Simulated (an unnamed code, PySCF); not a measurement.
Complex: H2O (SMILES O) (first 3 atoms) with ClF (SMILES FCl); geometry from B3LYP-D3(BJ)/def2-TZVP, rigid monomers moved along the line of their centres of mass till O1···Cl5 is 2.20 Å.
(charge 0, multiplicity 1):
```csv
atom,x (Å),y (Å),z (Å)
O,-0.3291,0.4642,0.0271
H,-0.7149,-0.3333,-0.3545
H,0.5468,0.5502,-0.3677
F,0.3490,-0.4496,3.7302
Cl,0.0457,-0.0398,2.1399
```

Quantity: the interaction energy.

Interaction energies are E(AB) − E(A) − E(B) at the monomers' geometry in the complex; basis-set methods are counterpoise corrected.

Frozen-core correlation. CBS(a, b) extrapolates the correlation energy as X⁻³ and adds the Hartree–Fock energy of set b.

Codes used: unnamed code (Gaussian orbitals); PySCF for the dispersion terms.

Costs are ratios of core time to PBE/def2-TZVPPD (roughly 3 s), for whole runs (searches for the state included, and forces where a run took them) on one shared machine, so rough; each difference counts from -12.8 kJ/mol (MP2/CBS(aug-cc-pV(T+d)Z, aug-cc-pV(Q+d)Z) + ΔCCSD(T)/aug-cc-pV(T+d)Z, a level with limits of its own).

```tsv
level	basis functions	cost	difference (kJ/mol)
PBE/def2-TZVPPD	165	×1	-15.9
PBE-D3(BJ)/def2-TZVPPD	165	×1	-18.8
B3LYP/def2-TZVPPD	165	×1	-3.0
B3LYP-D3(BJ)/def2-TZVPPD	165	×1	-8.0
r2SCAN/def2-TZVPPD	165	×2	-18.2
r2SCAN-D3(BJ)/def2-TZVPPD	165	×2	-19.0
PBE0-D3(BJ)/def2-TZVPPD	165	×2	-12.4
MP2/aug-cc-pV(Q+d)Z	341	×2	-3.8
wB97X-V/def2-TZVPPD	165	×3	-2.8
wB97M-V/def2-TZVPPD	165	×4	-3.6
CCSD(T)/aug-cc-pV(D+d)Z	96	×5	12.3
CCSD(T)/aug-cc-pV(T+d)Z	193	×40	4.9
```

The cheapest listed level whose difference stays within 1.0 kJ/mol: none of those listed.

What the step from CCSD(T)/aug-cc-pV(D+d)Z to CCSD(T)/aug-cc-pV(T+d)Z costs and buys: 96 to 193 functions, cost ×9 (rough); the difference goes from 12.3 to 4.9 kJ/mol.

The unnamed code is a first-principles code.
